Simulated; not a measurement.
`CCOCC#N` and `CCOCN` differ in one atom or group.

PBE0-D4/def2-TZVP geometries, multiplicity 1. Each molecule was computed in one conformer, which needn't be the lowest.

```json
{"property": "LUMO energy (PBE/def2-TZVPP) / eV", "`CCOCC#N`": "-0.94"}
{"property": "LUMO energy (PBE0/def2-TZVPP) / eV", "`CCOCC#N`": "0.18"}
{"property": "HOMO energy (PBE0/def2-TZVPP) / eV", "`CCOCC#N`": "-8.34"}
{"property": "HOMO energy (B3LYP/def2-TZVPP) / eV", "`CCOCC#N`": "-8.10"}
{"property": "HOMO–LUMO gap (ωB97M-V/def2-TZVPP) / eV", "`CCOCC#N`": "12.95"}
{"property": "HOMO–LUMO gap (PBE0/def2-TZVPP) / eV", "`CCOCC#N`": "8.52"}
```

Give the same properties after the change, and the shifts. (Estimate.)

The program gave:
```csv
property,`CCOCN`,shift
LUMO energy (PBE/def2-TZVPP) / eV,0.43,1.37
LUMO energy (PBE0/def2-TZVPP) / eV,1.25,1.07
HOMO energy (PBE0/def2-TZVPP) / eV,-7.37,0.97
HOMO energy (B3LYP/def2-TZVPP) / eV,-7.16,0.94
HOMO–LUMO gap (ωB97M-V/def2-TZVPP) / eV,12.46,-0.49
HOMO–LUMO gap (PBE0/def2-TZVPP) / eV,8.63,0.11
```

With PBE0 the HOMO rises by 0.97 eV and the LUMO rises by 1.07 eV, so the gap widens by about 0.10 eV. PBE moves the HOMO by 0.93 eV and ωB97M-V by 0.95 eV.

B3LYP here is the variant with VWN-RPA as its local correlation; programs differ in this.

Positive LUMOs are unbound, so they and the gaps depend on the basis.

Wall times of runs on species here (13 to 14 atoms): PBE0-D4/def2-TZVPP single point (2 runs), 3.2 to 9 s each on 2 to 4 threads, plus one NVIDIA H100 GPU for one of the runs; PBE0-D4/def2-TZVP relaxation (2 runs), 19 to 33 s each on 2 to 4 threads, plus one NVIDIA H100 GPU for one of the runs. They ran on AMD EPYC 7R13 or Arm Neoverse V1. The hosts and some GPUs were shared, and the program was a development build.
